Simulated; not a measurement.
How the smallest direct gap on the k points sampled of zinc-blende AlSb moves with the method

No measured gap is used here.

```json
[
 {"level (code)": "LDA+SOC", "value (eV)": "1.22"},
 {"level (code)": "RPBE", "value (eV)": "1.73"},
 {"level (code)": "r²SCAN+SOC", "value (eV)": "(withheld)"},
 {"level (code)": "G0W0@r²SCAN", "value (eV)": "2.61 ± 0.003"}
]
```

Fill in the missing entries.


- r²SCAN+SOC, value (eV): 2.00

Computed values are for a static lattice. Levels without +SOC have no spin–orbit coupling; where heavier elements are present it shifts gaps, mostly down, and can invert bands.  A ± on a computed value is a rough bar: the spread of its extrapolation, a floor set from checks against published values, or a statistical error. Values are at the measured cell. Cutoffs differ between the levels. The program's density-functional and Hartree–Fock values are scalar-relativistic unless marked +SOC, with PAW data made under PBE.
